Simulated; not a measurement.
in.yaml

```yaml
crystal:
  periodic: [false, false, false]
  atoms:
    - {symbol: W, position_ang: [0.000000, 0.000000, 0.000000]}
    - {symbol: H, position_ang: [0.000000, 0.000000, 1.679200]}
basis:
  gaussian: {orbitals: def2-SVP, fitting: {mean_field: def2-universal-jkfit}}
total_charge: 1
magnetization: {spin_polarized: false, initial_magnetization: 2}
correlation: {method: mp2, frozen_orbitals: {W: 0}}
scf: {lower_state_search: off}
output: {forces: true}
```

```sh
$ dft run in.yaml --threads 1 --pin off --events-out ev --progress --plain --max-ram 2393MiB
```

(1) One thing in this input was set wrong on purpose, beside settings that are merely unusual. What is the gravest fault, and what does the program do?

## Answers

(1) Wrong frozen-orbital counts. How the run ends: refused.
```
these checks for a lower state are left out or cut short: starts, cluster_reference, orbital_swaps, neighbouring_geometries, increment
Error: "frozen_orbitals" has no count for H
```

Run time: the MP2/def2-SVP run behind this (2 atoms in its input) lasted 0.03 s of wall time on one thread of Arm Neoverse V2. The host was shared with other jobs. The program was a development build.
